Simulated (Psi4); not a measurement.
**M06-L/cc-pVDZ run of C3HF3 (3,3,3-trifluoroprop-1-yne)**

Aim: the vertical ionisation energy of C3HF3 (3,3,3-trifluoroprop-1-yne) at M06-L/cc-pVDZ, from 2 runs. The job is set up through a Python script.

Program for the calculation: Psi4 1.11.

4 further runs of the same task are left out: 4 that didn't finish. Runs told in other sessions of the task aren't counted.

### 1 The system as given

The species is C3HF3 (7 atoms), meant as a singlet with charge 0. SMILES: `C#CC(F)(F)F`. The coordinates come from a PBE0-D4/def2-TZVP relaxation.

Bond lengths: C1–C2 1.195 Å, C2–C3 1.461 Å, C3–F4 1.335 Å, C3–F5 1.335 Å, C3–F6 1.335 Å, C1–H7 1.066 Å. Angles: C1–C2–C3 180.0°, C2–C3–F4 111.2°, C2–C3–F5 111.2°, C2–C3–F6 111.2°, F4–C3–F5 107.7°, F4–C3–F6 107.7°, F5–C3–F6 107.7°, C2–C1–H7 180.0°.

### 2 Energy and forces at M06-L/cc-pVDZ

calc.py reads:

```python
import psi4

psi4.set_memory(2200000000)
psi4.set_num_threads(1)
psi4.set_output_file('run.log', False)

m = psi4.geometry("""
C      1.240120    -1.224310     0.056870
C      0.389860    -0.384860     0.017830
C     -0.649470     0.641190    -0.029790
F     -1.829820     0.117340    -0.368360
F     -0.353670     1.586810    -0.924540
F     -0.794980     1.236310     1.156350
H      1.997970    -1.972480     0.091640
units angstrom
symmetry c1
no_reorient
no_com
""")

psi4.set_options({
    'basis': 'cc-pVDZ',
    'puream': True,
    'e_convergence': 1e-09,
    'd_convergence': 1e-08,
    'scf_type': 'pk',
    'dft_radial_points': 99,
    'dft_spherical_points': 590,
})

e_tot, wfn = psi4.gradient("m06-l", return_wfn=True)
print('gradient / Eh bohr^-1')
print(e_tot.np.round(6))
print(f'energy = {wfn.energy():.10f} Eh')
```

Started as:

```
$ python calc.py
```

run.log:

```text
[...]
  Running in c1 symmetry.
[...]
  Nuclear repulsion =  231.021486174478355
[...]
  Multiplicity = 1
[...]
  Nalpha       = 23
  Nbeta        = 23
[...]
    Number of basis functions: 89
[...]
   @RKS iter   1:  -414.14992699767311   -2.29967e-01   6.92930e-03 ADIIS/DIIS
[...]
   @RKS iter  11:  -414.34294937011214   -1.36424e-12   8.08465e-09 DIIS
[...]
    Orbital Energies [Eh]
    ---------------------
    Doubly Occupied:
       1A    -24.551240     2A    -24.551222     3A    -24.551217
       4A    -10.330064     5A    -10.101129     6A    -10.095653
       7A     -1.306933     8A     -1.221100     9A     -1.221097
      10A     -0.774084    11A     -0.692343    12A     -0.596819
      13A     -0.564102    14A     -0.564100    15A     -0.508519
      16A     -0.428979    17A     -0.428977    18A     -0.393601
      19A     -0.393596    20A     -0.382382    21A     -0.369051
      22A     -0.296512    23A     -0.296512
[...]
  @RKS Final Energy:  -414.34294937011214
   => Energetics <=
    Nuclear Repulsion Energy =            231.0214861744783548
    One-Electron Energy =               -1030.4764189881943821
    Two-Electron Energy =                 433.1164072919617638
    DFT Exchange-Correlation Energy =     -48.0044238483578951
    Empirical Dispersion Energy =           0.0000000000000000
    VV10 Nonlocal Energy =                  0.0000000000000000
    Total Energy =                       -414.3429493701121373
[...]
 Multipole Moments:
 ------------------------------------------------------------------------------------
     Multipole            Electronic (a.u.)      Nuclear  (a.u.)        Total (a.u.)
 ------------------------------------------------------------------------------------
 L = 1.  Multiply by 2.5417464519 to convert [e a0] to [Debye]
 Dipole X            :         36.3427672          -35.7634449            0.5793223
 Dipole Y            :        -35.8791678           35.3072272           -0.5719406
 Dipole Z            :          1.6665703           -1.6399988            0.0265715
 Magnitude           :                                                    0.8145161
[...]
  -Total Gradient:
     Atom            X                  Y                   Z
    ------   -----------------  -----------------  -----------------
       1       -0.018939244986     0.018696411207    -0.000868222699
       2        0.022399833636    -0.022117708815     0.001027234118
       3       -0.006955863411     0.006852439854    -0.000314465543
       4        0.007468260593     0.003256014951     0.002088780354
       5       -0.001815159008    -0.005942711142     0.005625977242
       6        0.000963940688    -0.003789049434    -0.007399497579
       7       -0.003054630900     0.003016440126    -0.000140183626
[...]
```

Standard output:

```text
gradient / Eh bohr^-1
[[-0.018939  0.018696 -0.000868]
 [ 0.0224   -0.022118  0.001027]
 [-0.006956  0.006852 -0.000314]
 [ 0.007468  0.003256  0.002089]
 [-0.001815 -0.005943  0.005626]
 [ 0.000964 -0.003789 -0.007399]
 [-0.003055  0.003016 -0.00014 ]]
energy = -414.3429493701 Eh
```

Run time: 37 s. Hardware: 1 thread of Intel Xeon Platinum 8488C (Sapphire Rapids), shared host; peak memory 1.4 GiB.

### 3 The doublet cation: a single-point energy at UM06-L/cc-pVDZ

calc.py reads:

```python
import psi4

psi4.set_memory(2200000000)
psi4.set_num_threads(1)
psi4.set_output_file('c3hf3.out', False)

mol = psi4.geometry("""
1 2
C      1.240120    -1.224310     0.056870
C      0.389860    -0.384860     0.017830
C     -0.649470     0.641190    -0.029790
F     -1.829820     0.117340    -0.368360
F     -0.353670     1.586810    -0.924540
F     -0.794980     1.236310     1.156350
H      1.997970    -1.972480     0.091640
units angstrom
symmetry c1
""")

psi4.set_options({
    'reference': 'uks',
    'puream': True,
    'e_convergence': 1e-09,
    'd_convergence': 1e-08,
    'scf_type': 'pk',
    'dft_radial_points': 99,
    'dft_spherical_points': 590,
    'maxiter': 100,
})

E = psi4.energy('m06-l/cc-pVDZ', molecule=mol)
print(f'total energy {E:.8f} hartree = {E * 27.211386:.5f} eV')
```

Started as:

```
$ python calc.py
```

c3hf3.out:

```text
[...]
  Running in c1 symmetry.
[...]
  Nuclear repulsion =  231.021486174478355
[...]
  Multiplicity = 2
[...]
  Nalpha       = 23
  Nbeta        = 22
[...]
    Number of basis functions: 89
[...]
   @UKS iter   1:  -413.62139931908507    2.98561e-01   6.47684e-03 ADIIS/DIIS
[...]
   @UKS iter  43:  -413.91109914091413   -1.00613e-11   5.33909e-09 DIIS
[...]
   @S^2 Observed:                7.534279433E-01
[...]
    Orbital Energies [Eh]
    ---------------------
    Alpha Occupied:
       1A    -24.786694     2A    -24.786667     3A    -24.770322
       4A    -10.572141     5A    -10.456022     6A    -10.453763
       7A     -1.533660     8A     -1.450540     9A     -1.440620
      10A     -1.117286    11A     -0.974053    12A     -0.842384
      13A     -0.807331    14A     -0.791792    15A     -0.785025
      16A     -0.666420    17A     -0.653552    18A     -0.642731
      19A     -0.630676    20A     -0.623544    21A     -0.611329
      22A     -0.596005    23A     -0.586674
    Alpha Virtual:
      24A     -0.349636    25A     -0.323842    26A     -0.185049
[...]
  @UKS Final Energy:  -413.91109914091413
   => Energetics <=
    Nuclear Repulsion Energy =            231.0214861744783548
    One-Electron Energy =               -1018.7081326439811164
    Two-Electron Energy =                 421.4066799407063399
    DFT Exchange-Correlation Energy =     -47.6311326121177103
    Empirical Dispersion Energy =           0.0000000000000000
    VV10 Nonlocal Energy =                  0.0000000000000000
    Total Energy =                       -413.9110991409141320
  UHF NO Occupations:
  HONO-2 :   21  A 1.9994718
  HONO-1 :   22  A 1.9992735
[...]
 Multipole Moments:
 ------------------------------------------------------------------------------------
     Multipole            Electronic (a.u.)      Nuclear  (a.u.)        Total (a.u.)
 ------------------------------------------------------------------------------------
 L = 1.  Multiply by 2.5417464519 to convert [e a0] to [Debye]
 Dipole X            :         -1.4947785            3.8209523            2.3261737
 Dipole Y            :          1.4248087           -3.7721937           -2.3473850
 Dipole Z            :         -0.0313316            0.1752039            0.1438723
 Magnitude           :                                                    3.3078694
[...]
```

Standard output:

```text
total energy -413.91109914 hartree = -11263.09469 eV
```

It took 2 min on 1 thread of Intel Xeon Platinum 8488C (Sapphire Rapids), shared host; peak memory 1.4 GiB.

### 4 Outcome

At M06-L/cc-pVDZ:

| quantity | value |
| --- | --- |
| singlet C3HF3: total energy | -414.34295 Eh |
| singlet C3HF3: dipole moment | 2.07 D |
| singlet C3HF3: HOMO energy | -8.07 eV |
| singlet C3HF3: LUMO energy | -0.73 eV |
| singlet C3HF3: HOMO–LUMO gap | 7.33 eV |
| singlet C3HF3: largest force on an atom | 1.620 eV/Å |
| doublet cation: total energy | -413.91110 Eh |
| doublet cation: HOMO energy (highest over α and β) | -15.90 eV |
| doublet cation: LUMO energy (lowest over α and β) | -14.99 eV |
| doublet cation: ⟨S²⟩ | 0.753 |
| vertical ionisation energy (to the doublet cation) | 11.751 eV |

**Reading.** Removing an electron at fixed nuclei costs 11.75 eV (1134 kJ/mol). The largest force (singlet C3HF3) is 1.62 eV/Å: the shape isn't a stationary point for this species at this level. The negative HOMO energy of the first species, 8.07 eV, lies 3.68 eV below that difference. With no_com the log's rotational constants are taken about the origin, not the centre of mass, so they aren't the molecule's.
